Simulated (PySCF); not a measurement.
From results back to the method.

1,3,5-trioxane, C3H6O3.
SMILES with atom numbers: `[CH2:1]1[O:2][CH2:3][O:4][CH2:5][O:6]1` (hydrogens: H7, H8 on C1; H9, H10 on C3; H11, H12 on C5)

Geometry (PBE0-D3(BJ)/def2-SVP, Å), atoms numbered from 1 in this order:
```
atom  x, y, z in Å
C1     1.263    0.008    0.384
O2     0.402    0.897    1.025
C3    -0.783    1.019    0.302
O4    -1.399   -0.217    0.115
C5    -0.522   -1.098   -0.515
O6     0.666   -1.238    0.200
H7     2.146   -0.129    1.021
H8     1.567    0.427   -0.604
H9    -0.570    1.484   -0.690
H10   -1.467    1.656    0.875
H11   -0.297   -0.729   -1.544
H12   -1.005   -2.081   -0.567
```

The closed-shell ground state was solved 5 times with PySCF (density fitting, gas phase), always with PBE0, in these basis sets: 6-31+G*, aug-cc-pVDZ, def2-SVPD, def2-TZVPD and pcSseg-1.

| row | total energy (Eh) | HOMO (eV) | LUMO (eV) | dipole (D) |
| --- | --- | --- | --- | --- |
| P | -342.9667 | -8.19 | 0.75 | 1.97 |
| Q | -343.3356 | -8.13 | 0.36 | 1.87 |
| R | -343.1604 | -8.08 | 1.59 | 1.95 |
| S | -343.2449 | -8.10 | -0.01 | 1.88 |
| T | -343.2029 | -8.16 | 0.48 | 2.05 |

Problem. Which basis belongs to which row?

Solution. P = def2-SVPD, Q = def2-TZVPD, R = pcSseg-1, S = aug-cc-pVDZ, T = 6-31+G*. From the lowest total energy up: def2-TZVPD (285 functions) 0 eV; aug-cc-pVDZ (192 functions) +2.47 eV; 6-31+G* (120 functions) +3.61 eV; pcSseg-1 (132 functions) +4.77 eV; def2-SVPD (177 functions) +10.04 eV.

One conformer stands for the species.

Wall times with 12 atoms in the input: PBE0/pcSseg-1 NMR shielding, 9.4 s; TDDFT PBE0/6-31+G*, 15 s; TDDFT PBE0/aug-cc-pVDZ, 31 s; TDDFT PBE0/def2-TZVPD, 53 s; TDDFT PBE0/def2-SVPD, 2.5 min. They ran on one thread (processor not recorded). This isn't a like-for-like benchmark.
